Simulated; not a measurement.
# Group exchange: C5H10O + N2H4 → C4H9NO + CH5N

Species: C5H10O (3-methyl-2-butanone) `CC(=O)C(C)C`, singlet; N2H4 (hydrazine) `NN`, singlet; C4H9NO (isobutyramide) `CC(C)C(N)=O`, singlet; CH5N (methylamine) `CN`, singlet. The partners trade CH3 for NH2: C–CH3 and N–NH2 bonds give way to C–NH2 and N–CH3.

Shapes, held fixed at every level: PBE0-D4/def2-TZVP. Flexible molecules stand in one conformer, not always the lowest. Programs: an electronic-structure code. Electronic energies: no zero-point or thermal term.

(1) Estimate ΔE of this reaction.

## Answers

(1) The highest level, CCSD(T)/CBS estimate, gives ΔE = -142.5 kJ/mol; the levels span -153.2 to -142.5. The column of differences is taken from that level and isn't an error. No measured value is set beside it here. The CBS estimate extrapolates MP2 from def2-TZVPP and def2-QZVPP and adds CCSD(T) − MP2 in the triple-zeta set, cores frozen.

| level | kind | ΔE (kJ/mol) | less CCSD(T)/CBS estimate |
| --- | --- | --- | --- |
| HF/def2-TZVPP | Hartree–Fock | -151.4 | -8.9 |
| r2SCAN-D4/def2-TZVPP | meta-GGA | -153.2 | -10.7 |
| B3LYP-D4/def2-TZVPP | global hybrid | -147.1 | -4.6 |
| wB97M-V/def2-TZVPP | range-separated hybrid | -144.1 | -1.6 |
| B2PLYP/def2-TZVPP | double hybrid | -149.5 | -7.0 |
| MP2/def2-TZVPP | perturbation theory | -150.5 | -8.0 |
| CCSD(T)/def2-TZVPP | coupled cluster or CI | -143.0 | -0.5 |
| CCSD(T)/CBS estimate | coupled cluster or CI | -142.5 | 0.0 |

Time and hardware: 23 of the runs behind this (inputs of 6 to 16 atoms) needed 1 to 82 s of wall time each (median 3.8 s), on 2 threads of AMD EPYC 7R13 (where recorded), plus one NVIDIA H100 GPU for 11 of the runs. Some hosts and some GPUs were shared, so the times are rough. The program was a development build.
